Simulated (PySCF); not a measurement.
The calculation used core-valence-separated Tamm–Dancoff BHandHLYP/aug-pcX-1 (pcseg-1 on H) in PySCF, non-relativistic, gas phase, PBE0-D3(BJ)/def2-SVP geometry. Absolute energies from this functional tend to lie a few eV below measured edges; no shift was applied.

Main lines of an unknown, eV (oscillator strength): C K: 285.5 (0.011), 286.2 (0.029), 286.2 (0.086), 286.4 (0.029), 287.0 (0.013); N K: 399.3 (0.028), 399.9 (0.042), 403.3 (0.010). Listed: the first five lines at most of each edge with a tenth or more of its strongest line's intensity; roots within 0.03 eV on the same or equivalent atoms are summed. Only the lowest roots were sought, and the top ones are left out.

Question: Which candidate gives them?
A. `C/N=C/C=O`
B. `CCN=C=O`
C. `C(=C)NC=O`

Answer: B. 

- `CCN=C=O`: C K: 285.5 (0.011), 286.2 (0.029), 286.2 (0.086), 286.4 (0.029), 287.0 (0.013); N K: 399.3 (0.028), 399.9 (0.042), 403.3 (0.010). First C line listed at 285.5 eV, hole on the methyl carbon; first N line listed at 399.3 eV, hole on the isocyanate nitrogen.
- `C=CNC=O`: C K: 282.8 (0.053), 283.7 (0.066), 284.7 (0.082), 285.5 (0.010), 286.0 (0.022); N K: 400.3 (0.018), 400.6 (0.025), 401.5 (0.017). First C line listed at 282.8 eV, hole on the terminal =CH2 carbon (1s→π*); first N line listed at 400.3 eV, hole on the amide nitrogen.
- `C/N=C/C=O`: C K: 282.6 (0.047), 282.9 (0.074), 286.4 (0.014), 286.6 (0.019), 287.0 (0.036); N K: 395.5 (0.063). First C line listed at 282.6 eV, hole on the imine carbon (1s→π*); first N line listed at 395.5 eV, hole on the imine nitrogen.

One conformer each; other structures than these candidates weren't tested.

The values belong to the conformer `[CH3:1][CH2:2][N:3]=[C:4]=[O:5]`: C1–C2–N3–C4 -27°.

Cost: 3 timed runs behind this (inputs of 10 atoms) took 10 to 20 s of wall time each, on one thread of Arm Neoverse V2 (where recorded). Some hosts were shared with other jobs, which can slow a run.
